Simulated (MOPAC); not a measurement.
# BPNH5 (SMILES NBP): levels of theory compared

Wanted: a comparison of 6 runs (AM1, MNDO, PM3, PM6, PM6-D3H4, PM7) of BPNH5. 

The calculation is run with MOPAC 23.2.5.

7 further runs of the same task are left out: 7 set aside as unsound or not needed.

## Step 1: The structure to begin with

The species is BPNH5 (8 atoms), meant as a singlet with charge 0. SMILES: `NBP`. The shape is that of a GFN2-xTB optimisation. This is one conformer, not always the lowest.

Bond lengths: N1–B2 1.379 Å, B2–P3 1.910 Å, N1–H4 1.008 Å, N1–H5 1.007 Å, B2–H6 1.171 Å, P3–H7 1.385 Å, P3–H8 1.383 Å. Angles: N1–B2–P3 120.2°, N1–B2–H6 119.5°, P3–B2–H6 120.1°, B2–N1–H4 123.6°, B2–N1–H5 123.9°, B2–P3–H7 97.7°, B2–P3–H8 96.7°, H4–N1–H5 112.5°, H7–P3–H8 93.4°.

## Step 2: Energy and forces at AM1 (run 1)

File calc.mop:

```
AM1 DISP GRADIENTS BONDS 1SCF AUX(PRECISION=6) THREADS=1
gradient of BH5NP

N -1.055670 1 0.633790 1 -0.404050 1
B 0.280630 1 0.554470 1 -0.074010 1
P 1.178110 1 -1.131910 1 -0.098650 1
H -1.621670 1 -0.167900 1 -0.634830 1
H -1.567550 1 1.498310 1 -0.467360 1
H 0.878460 1 1.535790 1 0.153450 1
H 0.134160 1 -1.906000 1 0.381060 1
H 1.773530 1 -1.016540 1 1.144390 1
```

The run is started by

```sh
mopac calc.mop
```

calc.out:

```text
MOPAC v23.2.5
AM1 CALCULATION RESULTS
[...]
           Empirical Formula: H5 N B P  =     8 atoms
      MOLECULAR POINT GROUP   :   C1
[...]
     SCF FIELD WAS ACHIEVED
[...]
                              SUM =        -18.84139 KCAL/MOL = FINAL HEAT OF FORMATION
          TOTAL ENERGY            =       -473.71948 EV
          ELECTRONIC ENERGY       =      -1280.54595 EV
          CORE-CORE REPULSION     =        806.82648 EV
          COSMO AREA              =         98.18 SQUARE ANGSTROMS
          COSMO VOLUME            =         81.36 CUBIC ANGSTROMS
          GRADIENT NORM           =        117.70776          =       41.61598 PER ATOM
          IONIZATION POTENTIAL    =          9.702285 EV
          HOMO LUMO ENERGIES (EV) =         -9.702  1.111
          NO. OF FILLED LEVELS    =          9
          MOLECULAR WEIGHT        =         60.8300         POINT GROUP:  C1
[...]
                             CARTESIAN COORDINATES
   1    N       -1.055670000     0.633790000    -0.404050000
   2    B        0.280630000     0.554470000    -0.074010000
   3    P        1.178110000    -1.131910000    -0.098650000
   4    H       -1.621670000    -0.167900000    -0.634830000
   5    H       -1.567550000     1.498310000    -0.467360000
   6    H        0.878460000     1.535790000     0.153450000
   7    H        0.134160000    -1.906000000     0.381060000
   8    H        1.773530000    -1.016540000     1.144390000
           Empirical Formula: H5 N B P  =     8 atoms
      MOLECULAR POINT GROUP   :   C1
[...]
              NET ATOMIC CHARGES AND DIPOLE CONTRIBUTIONS
  ATOM NO.   TYPE          CHARGE      No. of ELECS.   s-Pop       p-Pop
    1          N          -0.423229        5.4232     1.46458     3.95865
    2          B           0.156996        2.8430     1.23750     1.60550
    3          P          -0.228372        5.2284     1.81374     3.41463
    4          H           0.199769        0.8002     0.80023
    5          H           0.205639        0.7944     0.79436
    6          H           0.004100        0.9959     0.99590
    7          H           0.032595        0.9674     0.96741
    8          H           0.052504        0.9475     0.94750
 DIPOLE           X         Y         Z       TOTAL
 POINT-CHG.    -1.553     1.166     0.154     1.948
 HYBRID        -1.542     0.254     1.392     2.093
 SUM           -3.095     1.420     1.547     3.740
[...]
 * JOB ENDED NORMALLY *
[...]
```

It took 0.04 s on 1 thread of Intel Xeon 6975P-C (Granite Rapids), shared host.

## Step 3: Energy and forces at MNDO (run 2)

File bh5np.mop:

```
MNDO 1SCF BONDS DISP GRADIENTS AUX(PRECISION=6) THREADS=1
BH5NP

N -1.055670 1 0.633790 1 -0.404050 1
B 0.280630 1 0.554470 1 -0.074010 1
P 1.178110 1 -1.131910 1 -0.098650 1
H -1.621670 1 -0.167900 1 -0.634830 1
H -1.567550 1 1.498310 1 -0.467360 1
H 0.878460 1 1.535790 1 0.153450 1
H 0.134160 1 -1.906000 1 0.381060 1
H 1.773530 1 -1.016540 1 1.144390 1
```

The run is started by

```sh
mopac bh5np.mop
```

bh5np.out:

```text
MOPAC v23.2.5
MNDO CALCULATION RESULTS
[...]
           Empirical Formula: H5 N B P  =     8 atoms
      MOLECULAR POINT GROUP   :   C1
[...]
     SCF FIELD WAS ACHIEVED
[...]
                              SUM =        -26.86131 KCAL/MOL = FINAL HEAT OF FORMATION
          TOTAL ENERGY            =       -505.89677 EV
          ELECTRONIC ENERGY       =      -1318.18249 EV
          CORE-CORE REPULSION     =        812.28572 EV
          COSMO AREA              =         98.18 SQUARE ANGSTROMS
          COSMO VOLUME            =         81.36 CUBIC ANGSTROMS
          GRADIENT NORM           =         73.70960          =       26.06028 PER ATOM
          IONIZATION POTENTIAL    =         10.521397 EV
          HOMO LUMO ENERGIES (EV) =        -10.521  1.099
          NO. OF FILLED LEVELS    =          9
          MOLECULAR WEIGHT        =         60.8300         POINT GROUP:  C1
[...]
                             CARTESIAN COORDINATES
   1    N       -1.055670000     0.633790000    -0.404050000
   2    B        0.280630000     0.554470000    -0.074010000
   3    P        1.178110000    -1.131910000    -0.098650000
   4    H       -1.621670000    -0.167900000    -0.634830000
   5    H       -1.567550000     1.498310000    -0.467360000
   6    H        0.878460000     1.535790000     0.153450000
   7    H        0.134160000    -1.906000000     0.381060000
   8    H        1.773530000    -1.016540000     1.144390000
           Empirical Formula: H5 N B P  =     8 atoms
      MOLECULAR POINT GROUP   :   C1
[...]
              NET ATOMIC CHARGES AND DIPOLE CONTRIBUTIONS
  ATOM NO.   TYPE          CHARGE      No. of ELECS.   s-Pop       p-Pop
    1          N          -0.256246        5.2562     1.43355     3.82270
    2          B          -0.095565        3.0956     1.23736     1.85821
    3          P           0.174722        4.8253     1.78237     3.04290
    4          H           0.165908        0.8341     0.83409
    5          H           0.167112        0.8329     0.83289
    6          H          -0.011169        1.0112     1.01117
    7          H          -0.084901        1.0849     1.08490
    8          H          -0.059861        1.0599     1.05986
 DIPOLE           X         Y         Z       TOTAL
 POINT-CHG.    -1.003     0.071    -0.925     1.366
 HYBRID        -1.748     0.704     1.511     2.416
 SUM           -2.751     0.776     0.586     2.918
[...]
 * JOB ENDED NORMALLY *
[...]
```

Run time: 0.02 s. Hardware: 1 thread of Intel Xeon 6975P-C (Granite Rapids), shared host.

Run 3 isn't shown in full; the table further down has it.

## Step 4: Energy and gradient at PM6 (run 4)

File calc.mop:

```
PM6 1SCF BONDS GRADIENTS DISP AUX(PRECISION=6) THREADS=1
BH5NP, PM6

N     -1.055670 1     0.633790 1    -0.404050 1
B      0.280630 1     0.554470 1    -0.074010 1
P      1.178110 1    -1.131910 1    -0.098650 1
H     -1.621670 1    -0.167900 1    -0.634830 1
H     -1.567550 1     1.498310 1    -0.467360 1
H      0.878460 1     1.535790 1     0.153450 1
H      0.134160 1    -1.906000 1     0.381060 1
H      1.773530 1    -1.016540 1     1.144390 1
```

The run is started by

```sh
mopac calc.mop
```

calc.out:

```text
MOPAC v23.2.5
PM6 CALCULATION RESULTS
[...]
           Empirical Formula: H5 N B P  =     8 atoms
      MOLECULAR POINT GROUP   :   C1
[...]
     SCF FIELD WAS ACHIEVED
[...]
                              SUM =          7.57571 KCAL/MOL = FINAL HEAT OF FORMATION
          TOTAL ENERGY            =       -445.42080 EV
          ELECTRONIC ENERGY       =      -1236.79062 EV
          CORE-CORE REPULSION     =        791.36982 EV
          COSMO AREA              =         98.18 SQUARE ANGSTROMS
          COSMO VOLUME            =         81.36 CUBIC ANGSTROMS
          GRADIENT NORM           =        121.42876          =       42.93155 PER ATOM
          IONIZATION POTENTIAL    =          9.363298 EV
          HOMO LUMO ENERGIES (EV) =         -9.363  0.836
          NO. OF FILLED LEVELS    =          9
          MOLECULAR WEIGHT        =         60.8300         POINT GROUP:  C1
[...]
                             CARTESIAN COORDINATES
   1    N       -1.055670000     0.633790000    -0.404050000
   2    B        0.280630000     0.554470000    -0.074010000
   3    P        1.178110000    -1.131910000    -0.098650000
   4    H       -1.621670000    -0.167900000    -0.634830000
   5    H       -1.567550000     1.498310000    -0.467360000
   6    H        0.878460000     1.535790000     0.153450000
   7    H        0.134160000    -1.906000000     0.381060000
   8    H        1.773530000    -1.016540000     1.144390000
           Empirical Formula: H5 N B P  =     8 atoms
      MOLECULAR POINT GROUP   :   C1
[...]
              NET ATOMIC CHARGES AND DIPOLE CONTRIBUTIONS
  ATOM NO.   TYPE          CHARGE      No. of ELECS.   s-Pop       p-Pop       d-Pop
    1          N          -0.370371        5.3704     1.43127     3.93910
    2          B          -0.233764        3.2338     1.09281     2.14095
    3          P           0.004945        4.9951     1.60328     3.37748     0.01430
    4          H           0.230471        0.7695     0.76953
    5          H           0.235050        0.7650     0.76495
    6          H           0.093046        0.9070     0.90695
    7          H           0.012016        0.9880     0.98798
    8          H           0.028608        0.9714     0.97139
 DIPOLE           X         Y         Z       TOTAL
 POINT-CHG.    -1.330     0.165    -0.183     1.353
 HYBRID        -1.660     0.393     1.164     2.065
 SUM           -2.990     0.559     0.981     3.196
[...]
 * JOB ENDED NORMALLY *
[...]
```

It took 0.04 s on 1 thread of Intel Xeon 6975P-C (Granite Rapids), shared host.

Run 5 isn't shown in full; the table further down has it.

## Step 5: Energy and forces at PM7 (run 6)

File job.mop:

```
PM7 1SCF DISP GRADIENTS BONDS AUX(PRECISION=9) THREADS=1
BH5NP, PM7

N -1.055670 1 0.633790 1 -0.404050 1
B 0.280630 1 0.554470 1 -0.074010 1
P 1.178110 1 -1.131910 1 -0.098650 1
H -1.621670 1 -0.167900 1 -0.634830 1
H -1.567550 1 1.498310 1 -0.467360 1
H 0.878460 1 1.535790 1 0.153450 1
H 0.134160 1 -1.906000 1 0.381060 1
H 1.773530 1 -1.016540 1 1.144390 1
```

The run is started by

```sh
mopac job.mop
```

job.out:

```text
MOPAC v23.2.5
PM7 CALCULATION RESULTS
[...]
           Empirical Formula: H5 N B P  =     8 atoms
      MOLECULAR POINT GROUP   :   C1
[...]
     SCF FIELD WAS ACHIEVED
[...]
                              SUM =         -2.56757 KCAL/MOL = FINAL HEAT OF FORMATION
          TOTAL ENERGY            =       -485.87023 EV
          ELECTRONIC ENERGY       =      -1183.00387 EV
          CORE-CORE REPULSION     =        697.13364 EV
          COSMO AREA              =         98.18 SQUARE ANGSTROMS
          COSMO VOLUME            =         81.36 CUBIC ANGSTROMS
          GRADIENT NORM           =        149.29623          =       52.78419 PER ATOM
          IONIZATION POTENTIAL    =         10.556148 EV
          HOMO LUMO ENERGIES (EV) =        -10.556 -1.560
          NO. OF FILLED LEVELS    =          9
          MOLECULAR WEIGHT        =         60.8300         POINT GROUP:  C1
[...]
                             CARTESIAN COORDINATES
   1    N       -1.055670000     0.633790000    -0.404050000
   2    B        0.280630000     0.554470000    -0.074010000
   3    P        1.178110000    -1.131910000    -0.098650000
   4    H       -1.621670000    -0.167900000    -0.634830000
   5    H       -1.567550000     1.498310000    -0.467360000
   6    H        0.878460000     1.535790000     0.153450000
   7    H        0.134160000    -1.906000000     0.381060000
   8    H        1.773530000    -1.016540000     1.144390000
           Empirical Formula: H5 N B P  =     8 atoms
      MOLECULAR POINT GROUP   :   C1
[...]
              NET ATOMIC CHARGES AND DIPOLE CONTRIBUTIONS
  ATOM NO.   TYPE          CHARGE      No. of ELECS.   s-Pop       p-Pop       d-Pop
    1          N          -0.402037        5.4020     1.50550     3.89653
    2          B          -0.054521        3.0545     0.65426     2.40026
    3          P          -0.577091        5.5771     1.75785     3.77794     0.04131
    4          H           0.273528        0.7265     0.72647
    5          H           0.279240        0.7208     0.72076
    6          H           0.125294        0.8747     0.87471
    7          H           0.168388        0.8316     0.83161
    8          H           0.187200        0.8128     0.81280
 DIPOLE           X         Y         Z       TOTAL
 POINT-CHG.    -3.302     2.026     1.042     4.011
 HYBRID        -0.826    -0.414     0.066     0.926
 SUM           -4.128     1.612     1.108     4.568
[...]
 * JOB ENDED NORMALLY *
[...]
```

It took 0.04 s on 1 thread of Intel Xeon 6975P-C (Granite Rapids), shared host.

## Step 6: All runs side by side

```csv
run,level,heat of formation (kcal/mol),dipole moment (D),HOMO energy (eV),LUMO energy (eV),wall time
1,AM1,-18.84,3.74,-9.70,1.11,0.04 s
2,MNDO,-26.86,2.92,-10.52,1.10,0.02 s
3,PM3,-15.73,3.38,-8.29,1.44,0.02 s
4,PM6,7.58,3.20,-9.36,0.84,0.04 s
5,PM6-D3H4,10.79,3.20,-9.36,0.84,0.04 s
6,PM7,-2.57,4.57,-10.56,-1.56,0.04 s
```

## Step 7: Summary of results

| quantity | value |
| --- | --- |
| run 6: total energy | -17.85540 Eh |
| run 6: dipole moment | 4.57 D |
| run 6: HOMO energy | -10.56 eV |
| run 6: LUMO energy | -1.56 eV |
| run 6: HOMO–LUMO gap | 9.00 eV |
| run 6: dispersion energy | -0.84 kJ/mol |
| run 6: heat of formation at this unrelaxed shape | -2.6 kcal/mol |
| run 6: largest force on an atom | 4.010 eV/Å |

The dipole moment (its size) runs from 2.92 D (MNDO) to 4.57 D (PM7). The HOMO–LUMO gap runs from 9.00 eV (PM7) to 11.62 eV (MNDO). Force-field and semi-empirical energies have zeros of their own, so their totals don't compare. All runs together took 0.2 s, the longest 0.04 s.
